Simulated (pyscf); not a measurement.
Single points on ωB97X-D3(BJ)/def2-SVP structures (PySCF, gas phase).

Problem. Estimate by transition-state theory (the high-pressure limit) the rate constant of O=MoH(OH)(F)–F -> O=Mo(=O)(F)–F + H₂ (singlet surface; H–O, H–Mo broken, H–H formed) at 900 K, with ωB97M-D3(BJ)/def2-TZVP energies (ideal gas, 1 atm, RRHO with modes under 100 cm⁻¹ raised to 100, one conformer, R ln 2 for chiral ones without a mode under 150 cm⁻¹; no tunnelling).

Solution. The electronic barrier is 30.3 kcal/mol and the thermal terms add +0.9, so ΔG‡ = 31.2 kcal/mol. With k_BT/h = 1.88e+13 s⁻¹ and RT = 1.788 kcal/mol, k = 4.9e+05 s⁻¹. This is the high-pressure limit; at finite pressure fall-off can lower the rate, by an amount not computed here. Wigner's tunnelling factor for 1700i cm⁻¹ would be 1.31. The sign of the thermal term hangs on the chirality rule: the reactant gets R ln 2, but the saddle, chiral too, does not, as its mode at 143 cm⁻¹ falls just under the 150 cm⁻¹ limit. Counting both mirror forms of the saddle as well would double k. A shift of 1 kcal/mol in the barrier changes k by a factor 1.7. At the saddle there is also a short H–Mo contact that neither side keeps. One saddle was located; it need not be the lowest between these sides. Elements past Kr carry the def2 core potentials, without spin-orbit coupling.
